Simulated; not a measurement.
Spin states of diphosphorus, started from a rough parent molecule geometry. Each multiplicity (1, 3, 5) was relaxed separately from this start (or a copy with other small noise):

```xyz
2

P      0.9692    -0.0026    -0.0069
P     -0.9692     0.0026     0.0069
```

Charge 0. Energies are electronic, without zero-point terms. Only these multiplicities were tried. The multiplicity alone is fixed; the spatial state is the one that the search reached.

Q: Give the order of the spin states from CAM-B3LYP/def2-TZVP (unrestricted).

A: Singlet < triplet < quintet. The singlet lies lowest; the triplet follows 54.3 kcal/mol above it.

```
state    ΔE (kcal/mol)  <S²>  point group     bonding  Hessian
-------  -------------  ----  -----------  ----------  -------
singlet            0.0  0.00          D∞h  same bonds  minimum
triplet           54.3  2.01          D∞h  same bonds  minimum
quintet           81.0  6.01          D∞h  same bonds  minimum
```

- singlet: Bond lengths (Å): P1–P2 1.869.
- triplet: Bonds (Å): P1–P2 2.045.
- quintet: Bonds (Å): P1–P2 2.342.
